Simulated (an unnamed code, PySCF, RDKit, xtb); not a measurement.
# Solving [H2PO2]+, step by step, part 2 of 2

Given the formula [H2PO2]+ (charge +1) and nothing else, which arrangement of the atoms is the most stable in the gas at 400 K, and what are its properties?

xtb, the unnamed code and PySCF; isolated molecules. Earlier steps stand in the parts before.

### 13 Frequencies after a tight-binding relaxation (GFN2-xTB)

Contents of start.xyz:

```xyz
5
c717a
O     -0.983410     0.764637     0.497504
O      0.244285    -0.401631     2.244991
P     -0.048208    -0.461365     0.734610
H     -1.328160     0.968544    -0.392196
H     -0.096214     0.264763     2.874608
```

Launch:

```console
$ xtb start.xyz --gfn 2 --ohess tight --chrg 1
```

The log of the run, cut to the lines that bear on the results:

```text
* xtb version 6.7.1
[...]
          :  # basis functions                  20          :
[...]
          :  # electrons                        18          :
[...]
          :  Hamiltonian                  GFN2-xTB          :
[...]
          :  net charge                          1          :
          :  unpaired electrons                  0          :
[...]
   *** convergence criteria satisfied after 11 iterations ***
[...]
   *** GEOMETRY OPTIMIZATION CONVERGED AFTER 10 ITERATIONS ***
[...]
   *** convergence criteria satisfied after 3 iterations ***
[...]
         ::                     SUMMARY                     ::
         :::::::::::::::::::::::::::::::::::::::::::::::::::::
         :: total energy             -11.268699968039 Eh    ::
         :: gradient norm              0.000385962783 Eh/a0 ::
         :: HOMO-LUMO gap              4.333607841506 eV    ::
         ::.................................................::
         :: SCC energy               -11.333232261633 Eh    ::
         :: -> isotropic ES            0.142181508945 Eh    ::
         :: -> anisotropic ES         -0.001284891020 Eh    ::
         :: -> anisotropic XC          0.002421705897 Eh    ::
         :: -> dispersion             -0.001488322043 Eh    ::
         :: repulsion energy           0.064532293594 Eh    ::
         :: add. restraining           0.000000000000 Eh    ::
         :: total charge               1.000000000000 e     ::
         :::::::::::::::::::::::::::::::::::::::::::::::::::::
[...]
         9        2.0000           -0.6918765             -18.8269 (HOMO)
        10                         -0.5326194             -14.4933 (LUMO)
[...]
     #   Z          covCN         q      C6AA      α(0)
     1   8 O        1.613    -0.307    19.145     5.906
     2   8 O        1.612    -0.273    18.568     5.816
     3  15 P        1.651     0.800   145.357    22.742
Molecule has the following symmetry elements: (sigma)
It seems to be the Cs point group
     4   1 H        0.824     0.385     0.510     1.121
     5   1 H        0.821     0.394     0.493     1.102
[...]
          | TOTAL ENERGY              -11.268699968039 Eh   |
          | TOTAL ENTHALPY            -11.236563366290 Eh   |
          | TOTAL FREE ENERGY         -11.266712073764 Eh   |
          | GRADIENT NORM               0.000385914364 Eh/α |
[...]
```

### 14 Electronic excitations (TD-CAM-B3LYP/def2-SVPD)

An in-house driver calls PySCF's response routines at TD-CAM-B3LYP/def2-SVPD; it has no typed input.

The log of the run:

```text
coarse grid: 5040 points
cycle   1  E = -492.3071432725  dE =  8.032e-01  |g| = 7.255e-01  |ddm| = 2.325e+00
cycle   2  E = -492.2428822200  dE =  6.426e-02  |g| = 9.593e-01  |ddm| = 1.317e+00
cycle   3  E = -492.4145972376  dE = -1.717e-01  |g| = 6.782e-02  |ddm| = 6.582e-01
cycle   4  E = -492.4154413968  dE = -8.442e-04  |g| = 1.035e-02  |ddm| = 1.032e-01
cycle   5  E = -492.4154668189  dE = -2.542e-05  |g| = 4.190e-03  |ddm| = 2.502e-02
cycle   6  E = -492.4154692906  dE = -2.472e-06  |g| = 2.674e-03  |ddm| = 6.061e-03
final grid: 45088 points
cycle   7  E = -492.4860445012  dE = -8.350e-06  |g| = 4.122e-03  |ddm| = 1.034e-02
cycle   8  E = -492.4860401291  dE =  4.372e-06  |g| = 6.445e-03  |ddm| = 6.344e-03
cycle   9  E = -492.4860477018  dE = -7.573e-06  |g| = 1.265e-04  |ddm| = 3.770e-03
cycle  10  E = -492.4860477066  dE = -4.744e-09  |g| = 5.365e-05  |ddm| = 2.519e-04
cycle  11  E = -492.4860477073  dE = -7.274e-10  |g| = 1.144e-05  |ddm| = 7.501e-05
converged SCF energy = -492.4860477073

Static polarisability (au): isotropic 25.724, principal 20.561 24.740 31.872

Singlet excitations
state   eV       nm        f      main configurations
  1   5.6575    219.2   0.03539   H->L 0.97
  2   7.2731    170.5   0.00429   H-2->L 0.98
  3   7.3607    168.4   0.04651   H-1->L 0.91
  4   9.0941    136.3   0.05075   H-3->L 0.67, H->L+1 0.21
  5   9.2448    134.1   0.03098   H-4->L 0.95
  6   9.7005    127.8   0.24615   H->L+1 0.68, H-3->L 0.19
  7   9.9560    124.5   0.14931   H->L+2 0.82, H-3->L 0.08
  8  10.0669    123.2   0.02492   H-1->L+1 0.95

Triplet excitations (Tamm-Dancoff, eV): 3.8278 5.6927 6.8753
```

The roots found:

```
excited state  energy (eV)  strength
            1        5.657    0.0354
            2        7.273    0.0043
            3        7.361    0.0465
            4        9.094    0.0508
            5        9.245    0.0310
            6        9.700    0.2462
            7        9.956    0.1493
            8       10.067    0.0249
```

### 15 NMR shieldings (GIAO PBE0/pcSseg-1)

An in-house driver calls PySCF's response routines at GIAO PBE0/pcSseg-1; it has no typed input.

The log of the run:

```text
coarse grid: 5040 points
cycle   1  E = -492.2599774935  dE =  8.533e-01  |g| = 7.888e-01  |ddm| = 2.113e+00
cycle   2  E = -492.0519632933  dE =  2.080e-01  |g| = 1.312e+00  |ddm| = 1.215e+00
cycle   3  E = -492.3740188006  dE = -3.221e-01  |g| = 7.273e-02  |ddm| = 7.416e-01
cycle   4  E = -492.3750868021  dE = -1.068e-03  |g| = 1.156e-02  |ddm| = 5.722e-02
cycle   5  E = -492.3750972631  dE = -1.046e-05  |g| = 7.745e-03  |ddm| = 9.052e-03
cycle   6  E = -492.3751072836  dE = -1.002e-05  |g| = 2.256e-03  |ddm| = 5.027e-03
cycle   7  E = -492.3751082798  dE = -9.961e-07  |g| = 2.444e-04  |ddm| = 1.548e-03
final grid: 45088 points
cycle   8  E = -492.4116290707  dE = -1.068e-05  |g| = 5.963e-03  |ddm| = 1.048e-02
cycle   9  E = -492.4116198829  dE =  9.188e-06  |g| = 9.287e-03  |ddm| = 6.933e-03
cycle  10  E = -492.4116347246  dE = -1.484e-05  |g| = 4.253e-04  |ddm| = 4.626e-03
cycle  11  E = -492.4116347606  dE = -3.602e-08  |g| = 1.047e-04  |ddm| = 4.378e-04
cycle  12  E = -492.4116347614  dE = -7.861e-10  |g| = 8.399e-05  |ddm| = 9.689e-05
cycle  13  E = -492.4116347627  dE = -1.301e-09  |g| = 5.125e-06  |ddm| = 4.607e-05
cycle  14  E = -492.4116347627  dE = -3.979e-12  |g| = 8.893e-07  |ddm| = 5.240e-06
converged SCF energy = -492.4116347627

GIAO shielding tensors (ppm)
atom      isotropic    diamagn.    paramagn.     s11        s22        s33       span
  0 O       12.448     391.214    -378.766   -360.450    198.777    199.018    559.468
  1 O       77.806     389.002    -311.196   -172.361    191.416    214.362    386.723
  2 P       11.475     962.011    -950.536   -364.966    188.068    211.324    576.290
  3 H       19.751      28.718      -8.966     14.813     18.894     25.547     10.734
  4 H       21.613      27.248      -5.635     15.970     17.506     31.362     15.392
```

Isotropic shieldings, averaged over atoms that the bond graph makes equivalent (absolute, not shifts):

```
 atoms  shielding (ppm)
O1, O2             45.1
    P3             11.5
H4, H5            20.68
```

### 16 One electron fewer at the same geometry (PBE0/def2-TZVPD)

Contents of input.yaml:

```yaml
crystal:
  periodic: [false, false, false]
  atoms:
    - {symbol: O, position_ang: [-0.983410, 0.764637, 0.497504]}
    - {symbol: O, position_ang: [0.244285, -0.401631, 2.244991]}
    - {symbol: P, position_ang: [-0.048208, -0.461365, 0.734610]}
    - {symbol: H, position_ang: [-1.328160, 0.968544, -0.392196]}
    - {symbol: H, position_ang: [-0.096214, 0.264763, 2.874608]}
basis:
  gaussian:
    orbitals: def2-TZVPD
hamiltonian:
  xc: pbe0
magnetization:
  spin_polarized: true
  initial_magnetization: 1
total_charge: 2
```

Launch:

```console
$ dft run input.yaml --threads 2 --pin off --max-ram 4350MiB --events-out events.jsonl --progress --plain --runs-dir runs
```

The log of the run:

```text
Warning: RAYON_NUM_THREADS=2 ignored (pool sized by the plan → 2); use --threads N
Functional definition: PBE0
  name "PBE0"
  parameter a = 0.25
  parameter kappa = 0.804
  parameter beta = 0.06672455060314922
  exchange = (1 - a)*pbe_x(kappa = kappa, mu = beta*pi^2/3) + a*exact_x
  correlation = pbe_c(beta = beta)
762 factors; their error is unknown
mean field evaluation 1: about -13350.1575 eV, gradient 1.0e2 eV
mean field evaluation 2: about -13217.8102 eV, gradient 1.9e2 eV
mean field evaluation 4: about -13382.7003 eV, gradient 1.6e1 eV
mean field evaluation 8: about -13383.6474 eV, gradient 2.4e-1 eV
mean field evaluation 16: about -13383.6863 eV, gradient 2.8e-3 eV
mean field -13383.68625491 eV, -491.8413980795 hartree, gradient 6.2e-5 eV, S^2 0.760932; 2 other end points of the search recorded, 0 dependent functions left out
reference -13383.68628058 eV, -491.8413990229 hartree; 16, 15 occupied and 125, 126 virtual orbitals, 762 factors
Total energy: -13383.68628058 eV, -491.8413990229 hartree
```

Wall time 2 s (2 threads of Intel Xeon 6975P-C (Granite Rapids), shared host).

Difference from the parent: 19.01 eV.

### 17 One electron more at the same geometry (PBE0/def2-TZVPD)

input.yaml: that of step 16 with these lines changed.

```diff
@@ -11,4 +11,2 @@
     orbitals: def2-TZVPD
-hamiltonian:
-  xc: pbe0
 magnetization:
@@ -16,2 +14,5 @@
   initial_magnetization: 1
-total_charge: 2
+hamiltonian:
+  xc: pbe0
+scf:
+  lower_state_search: off
```

Launch:

```console
$ dft run input.yaml --threads 2 --pin off --max-ram 4350MiB --events-out events.jsonl --progress --plain --runs-dir runs
```

The log of the run, cut to the lines that bear on the results:

```text
Warning: RAYON_NUM_THREADS=2 ignored (pool sized by the plan → 2); use --threads N
Functional definition: PBE0
  name "PBE0"
[...]
762 factors; their error is unknown
[...]
mean field -13409.54134133 eV, -492.7915549804 hartree, gradient 2.9e-6 eV, S^2 0.758506; 0 other end points of the search recorded, 0 dependent functions left out
reference -13409.54137527 eV, -492.7915562274 hartree; 17, 16 occupied and 124, 125 virtual orbitals, 762 factors
Total energy: -13409.54137527 eV, -492.7915562274 hartree
Checks for a lower state left out: stability, starts, cluster_reference, orbital_swaps, neighbouring_geometries, increment
```

Wall time 0.92 s (2 threads of Intel Xeon 6975P-C (Granite Rapids), shared host).

Parent less the species with the added electron: 6.84 eV.

### 18 The triplet at the same geometry (PBE0/def2-TZVPD)

input.yaml: that of step 17 with these lines changed.

```diff
@@ -9,10 +9,5 @@
 basis:
-  gaussian:
-    orbitals: def2-TZVPD
-magnetization:
-  spin_polarized: true
-  initial_magnetization: 1
-hamiltonian:
-  xc: pbe0
-scf:
-  lower_state_search: off
+  gaussian: {orbitals: def2-TZVPD}
+total_charge: 1
+magnetization: {spin_polarized: true, initial_magnetization: 2}
+hamiltonian: {xc: {name: PBE0}}
```

Launch:

```console
$ dft run input.yaml --threads 2 --pin off --max-ram 4350MiB --events-out events.jsonl --progress --plain --runs-dir runs
```

The log of the run:

```text
Warning: RAYON_NUM_THREADS=2 ignored (pool sized by the plan → 2); use --threads N
Functional definition: PBE0
  name "PBE0"
  parameter a = 0.25
  parameter kappa = 0.804
  parameter beta = 0.06672455060314922
  exchange = (1 - a)*pbe_x(kappa = kappa, mu = beta*pi^2/3) + a*exact_x
  correlation = pbe_c(beta = beta)
762 factors; their error is unknown
mean field evaluation 1: about -13381.2772 eV, gradient 7.5e1 eV
mean field evaluation 2: about -13325.1137 eV, gradient 1.4e2 eV
mean field evaluation 4: about -13398.7068 eV, gradient 7.0e0 eV
mean field evaluation 8: about -13398.8961 eV, gradient 2.2e-1 eV
mean field evaluation 16: about -13398.9371 eV, gradient 3.0e-4 eV
mean field -13398.93710543 eV, -492.4018564989 hartree, gradient 5.3e-5 eV, S^2 2.005185; 0 other end points of the search recorded, 0 dependent functions left out
reference -13398.93713759 eV, -492.4018576808 hartree; 17, 15 occupied and 124, 126 virtual orbitals, 762 factors
Total energy: -13398.93713759 eV, -492.4018576808 hartree
```

Wall time 1.4 s (2 threads of Intel Xeon 6975P-C (Granite Rapids), shared host).

It lies 3.76 eV above the singlet.

### 19 Stability of the closed-shell solution (PBE0/def2-SVP)

Contents of job.py:

```python
from pyscf import gto, dft

mol = gto.M(
    atom=[
    ('O', (-0.983410, 0.764637, 0.497504)),
    ('O', (0.244285, -0.401631, 2.244991)),
    ('P', (-0.048208, -0.461365, 0.734610)),
    ('H', (-1.328160, 0.968544, -0.392196)),
    ('H', (-0.096214, 0.264763, 2.874608)),
],
    verbose=3,
    basis='def2-svp',
    charge=1,
    max_memory=3100,
)

mf = dft.RKS(mol, xc='pbe0')
mf = mf.density_fit(auxbasis='def2-universal-jkfit')
mf.max_cycle = 100
mf.grids.level = 3
mf.kernel()
if not mf.converged:
    mf = mf.newton().run(mf.mo_coeff, mf.mo_occ)

e_final = mf.e_tot
print('Final energy', e_final)
mo_i, mo_e, stable_i, stable_e = mf.stability(internal=True, external=True, return_status=True)
print('stable: internal', stable_i, 'external', stable_e)
```

Launch:

```console
$ OMP_NUM_THREADS=2 python job.py
```

The log of the run:

```text
converged SCF energy = -492.217860771699
Final energy -492.217860771699
<class 'pyscf.df.df_jk.DFRKS'> wavefunction is stable in the internal stability analysis
<class 'pyscf.df.df_jk.DFRKS'> wavefunction is stable in the real -> complex stability analysis
<class 'pyscf.df.df_jk.DFRKS'> wavefunction is stable in the RHF/RKS -> UHF/UKS stability analysis
stable: internal True external True
```

### 20 Outcome

The summary covers parts 1 to 2.

```
                                                     quantity                                                                   value
                                       lowest structure found                                                   OP=[OH+], singlet, Cs
                                                next finalist                           O=P[OH2+], singlet, 16.7 kcal/mol higher in G
                    share at equilibrium, among the finalists                                                                 100.0 %
                                                       funnel  16 starts, 7 minima at GFN2-xTB, 7 screening runs, 3 relaxed, 3 ranked
harmonic wavenumbers, lowest and highest (B3LYP-D4/def2-TZVP)                                                       392 and 3681 cm⁻¹
                          rotational constants, same geometry                                              1.018, 0.3159, 0.2411 cm⁻¹
                                HOMO energy (PBE0/def2-TZVPD)                                                               -16.29 eV
                                LUMO energy (PBE0/def2-TZVPD)                                                                -9.31 eV
                              HOMO–LUMO gap (PBE0/def2-TZVPD)                                                                 6.99 eV
                   lowest excitation (TD-CAM-B3LYP/def2-SVPD)                                                     5.66 eV (f = 0.035)
                 strongest of the states computed, same level                                                     9.70 eV (f = 0.246)
          lowest triplet excitation, same level, Tamm-Dancoff                                                                 3.83 eV
                                   vertical ionisation energy                                                                19.01 eV
               vertical recombination energy (electron added)                                                                 6.84 eV
                                vertical triplet less singlet                                                                +3.76 eV
```

In words: The lowest structure found is `OP=[OH+]`. The margin of 16.7 kcal/mol over the next finalist is beyond the usual error of the last level; it says nothing of structures that weren't ranked. GFN2-xTB, HF/STO-3G, r2SCAN-D4/def2-SVP, B3LYP-D4/def2-TZVP, HF/def2-TZVPP and MP2/def2-TZVPP already put its bonding pattern lowest among the structures in one piece. Lowest found is not proven lowest: the search is finite, and each finalist counts with one conformer.
